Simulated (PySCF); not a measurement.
Constitutional and geometric isomers with formula C4H6. Isolated molecules, 0 K electronic values unless said otherwise. Strings in code marks are SMILES.

These are B3LYP-D3(BJ)/def2-TZVP (PySCF) values and carry that method's errors. All candidates: neutral, multiplicity 1. 

```
Item             Result
-------------  --------
HOMO           -7.01 eV
LUMO            0.11 eV
HOMO–LUMO gap   7.12 eV
```

### Question
Name which member has these values.
A. `C=CC=C`
B. `C#CCC`
C. `C=C=CC`
D. `CC1C=C1`

### Answer
C, `C=C=CC`. The others give `C=CC=C`: -6.60 eV, -1.07 eV, 5.53 eV; `CC1C=C1`: -7.01 eV, -0.13 eV, 6.88 eV; `C#CCC`: -7.44 eV, 0.65 eV, 8.10 eV
